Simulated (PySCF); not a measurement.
**Electronic absorption of C4H11N**

Species: C4H11N.
Z-matrix (Å and degrees, PBE0-D3(BJ)/def2-SVP geometry), rows numbered from 1:
```
C 
C   1  1.5193
C   2  1.5195  1  113.32
N   3  1.4416  2  111.75  1  -177.37
C   4  1.4392  3  114.36  2   179.77
H   1  1.1003  2  111.52  3  -178.73
H   1  1.1020  2  111.28  3    61.26
H   1  1.1020  2  111.48  3   -58.55
H   2  1.1056  1  109.55  3   121.81
H   2  1.1025  1  110.67  3  -121.71
H   3  1.1167  2  109.18  1    56.78
H   3  1.1061  2  109.11  1   -57.87
H   4  1.0174  3  109.78  2   -55.61
H   5  1.1030  4  109.85  3   -64.01
H   5  1.1135  4  114.73  3    56.28
H   5  1.1006  4  110.23  3   178.24
```

Theory: PySCF, TDDFT PBE0/def2-SVPD, vertical, gas phase, core orbitals frozen in the response.

```csv
state,E (eV),E (hartree),f,"main configurations (H = HOMO, L = LUMO)"
S1,5.89,0.2166,0.0039,"H→L (84%), H→L+1 (13%)"
S2,6.50,0.2388,0.0064,"H→L+1 (77%), H→L (14%)"
S3,6.61,0.2429,0.031,H→L+2 (90%)
S4,7.24,0.2660,0.015,H→L+3 (96%)
S5,7.42,0.2726,0.063,H→L+4 (95%)
S6,7.87,0.2894,0.019,H→L+5 (86%)
S7,8.22,0.3020,0.0092,H→L+6 (85%)
S8,8.56,0.3148,0.044,H→L+7 (92%)
S9,8.65,0.3179,0.013,H→L+8 (80%)
S10,8.76,0.3221,0.0013,H-1→L (88%)
```

Triplets, Tamm–Dancoff:

```json
{"state": "T1", "E (eV)": "5.67", "λ (nm)": "218.6", "main configurations (H = HOMO, L = LUMO)": "H→L (76%), H→L+1 (16%)"}
{"state": "T2", "E (eV)": "6.38", "λ (nm)": "194.3", "main configurations (H = HOMO, L = LUMO)": "H→L+2 (38%), H→L+1 (36%), H→L (18%)"}
{"state": "T3", "E (eV)": "6.48", "λ (nm)": "191.3", "main configurations (H = HOMO, L = LUMO)": "H→L+2 (51%), H→L+1 (42%)"}
{"state": "T4", "E (eV)": "7.08", "λ (nm)": "175.2", "main configurations (H = HOMO, L = LUMO)": "H→L+3 (88%)"}
```

The lowest singlet lies at 5.89 eV (210 nm, ultraviolet) and is very weak; its leading configuration is HOMO→LUMO (84%). The most intense listed level is S5 at 7.42 eV (167 nm, f = 0.063), 1.52 eV above S1. Löwdin shares by element: HOMO nitrogen 59%, carbon 20% or more, hydrogen 6% or more (atoms not listed hold the other 15%); LUMO carbon 49% (atoms not listed hold the other 51%). Of the 10 states listed, 6 reach f = 0.01 and none stays under 0.0005. Orbital energies (eV): HOMO-3 -9.87, HOMO-2 -9.33, HOMO-1 -9.16, HOMO -6.35, LUMO 0.83, LUMO+1 1.15, LUMO+2 1.47. The oscillator strengths of these states sum to 0.205; summed over the whole spectrum of an exact calculation they would give the number of electrons, 42 (Thomas–Reiche–Kuhn). From S8 up the states lie above the vertical ionisation energy of 8.55 eV (ΔSCF), that is within the continuum, which a finite basis only mimics. Only the lowest 10 singlets were computed, as vertical energies without vibronic structure.

One conformer stands for the species.

The TDDFT PBE0/def2-SVPD run behind this (16 atoms in its input) needed 62 s of wall time on one thread (processor not recorded).
